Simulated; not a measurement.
in.yaml

```yaml
crystal:
  periodic: [false, false, false]
  atoms:
    - {symbol: B, position_ang: [0.064571, -0.202038, 1.236046]}
    - {symbol: Ga, position_ang: [-0.100353, -0.020507, -0.752607]}
    - {symbol: S, position_ang: [-0.023697, -0.077818, -2.774717]}
    - {symbol: H, position_ang: [0.059479, 0.300363, 2.291278]}
basis:
  gaussian: {orbitals: 6-31G}
magnetization: {spin_polarized: true, initial_magnetization: 1}
hamiltonian: {xc: hf, pseudopotentials: {relativity: scalar}}
output: {forces: true, orbitals: {seedname: orbitals}}
```

```sh
$ dft run in.yaml --threads 1 --pin off --events-out ev --progress --plain --max-ram 2393MiB
```

Task: Roughly how long does this take on 1 thread of Arm Neoverse N1, shared host, and how much host memory?

Result: 8 s wall and 0.13 GiB.

```
557 factors; integrals over basis functions are off by at most 2.4e-4 eV
mean field evaluation 1: about -64264.4354 eV, gradient 1.9e1 eV
mean field evaluation 2: about -64264.4679 eV, gradient 1.9e1 eV
mean field evaluation 4: about -64268.0507 eV, gradient 2.7e0 eV
mean field evaluation 8: about -64268.2049 eV, gradient 3.0e-1 eV
mean field evaluation 16: about -64268.2090 eV, gradient 2.5e-5 eV
mean field evaluation 32: about -64268.0598 eV, gradient 3.9e-1 eV
mean field evaluation 64: about -64268.2052 eV, gradient 1.7e-1 eV
mean field evaluation 96: about -64264.7358 eV, gradient 9.9e0 eV
mean field evaluation 128: about -64267.7477 eV, gradient 4.6e-1 eV
mean field evaluation 160: about -64267.6777 eV, gradient 1.1e0 eV
mean field evaluation 192: about -64267.8219 eV, gradient 5.6e-1 eV
mean field evaluation 224: about -64266.1487 eV, gradient 2.1e0 eV
mean field evaluation 256: about -64262.4567 eV, gradient 8.5e0 eV
mean field evaluation 288: about -64263.7776 eV, gradient 7.4e0 eV
mean field -64268.20896916 eV, -2361.8131170601 hartree, gradient 1.7e-5 eV, S^2 0.759401; 5 other end points of the search recorded, 0 dependent functions left out
the calculation of the forces begins
reference -64268.20896916 eV, -2361.8131170601 hartree; 27, 26 occupied and 26, 27 virtual orbitals, 557 factors
Total energy: -64268.20896916 eV, -2361.8131170601 hartree
Relativity: scalar
Atom 0 at     0.064571    -0.202038     1.236046 Å, force     0.007206    -0.220364     0.326864 eV/Å
Atom 1 at    -0.100353    -0.020507    -0.752607 Å, force     0.086808     0.045926     0.243736 eV/Å
Atom 2 at    -0.023697    -0.077818    -2.774717 Å, force    -0.057366     0.015838    -0.674096 eV/Å
Atom 3 at     0.059479     0.300363     2.291278 Å, force    -0.036649     0.158600     0.103495 eV/Å
Dipole moment:    -0.054050     0.071893     1.277699 e Å
```

Forces (eV/Å):
```
B    0.007 -0.220  0.327
Ga   0.087  0.046  0.244
S   -0.057  0.016 -0.674
H   -0.037  0.159  0.103
```
